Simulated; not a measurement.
Mulliken charges of `FC1=C=C=CS1` from PBE/def2-TZVPP (PBE0-D4/def2-TZVP geometry).

```json
{"atom": "F1", "x (Å)": "-0.362", "y (Å)": "-1.452", "z (Å)": "1.978", "charge (e)": "-0.128"}
{"atom": "C2", "x (Å)": "-0.146", "y (Å)": "-0.829", "z (Å)": "0.830", "charge (e)": "0.140"}
{"atom": "C3", "x (Å)": "0.094", "y (Å)": "-1.351", "z (Å)": "-0.396", "charge (e)": "-0.155"}
{"atom": "C4", "x (Å)": "0.223", "y (Å)": "-0.296", "z (Å)": "-1.107", "charge (e)": "0.091"}
{"atom": "C5", "x (Å)": "0.162", "y (Å)": "1.008", "z (Å)": "-0.843", "charge (e)": "-0.145"}
{"atom": "S6", "x (Å)": "-0.169", "y (Å)": "0.923", "z (Å)": "0.879", "charge (e)": "0.063"}
{"atom": "H7", "x (Å)": "0.260", "y (Å)": "1.930", "z (Å)": "-1.387", "charge (e)": "0.135"}
```

Q: By hand: the dipole of these point charges (1 e Å = 4.8032 D).

A: Σ q r = (0.033, 0.425, -0.186) e Å, of length 0.465 e Å = 2.23 D.

Q: How does the dipole of the full density compare? (Best estimate.)

A: the program gave: (0.034, 0.455, -0.193) e Å, 2.38 D; the point charges give 0.94 times that, at 1° from its direction.

Point charges leave out the atoms' own dipoles, such as those of lone pairs, and Mulliken's split depends on the basis, so the close match here is no proof of good charges.

Wall-clock times of runs on this molecule (7 atoms): PBE0-D4/def2-TZVPP single point, 4.4 s; PBE0-D4/def2-TZVP relaxation, 48 s; PBE0-D4/def2-TZVP vibrational analysis, 2.8 min. They ran on 2 threads of Arm Neoverse V1. The hosts were shared, so the times are rough. The program was a development build.
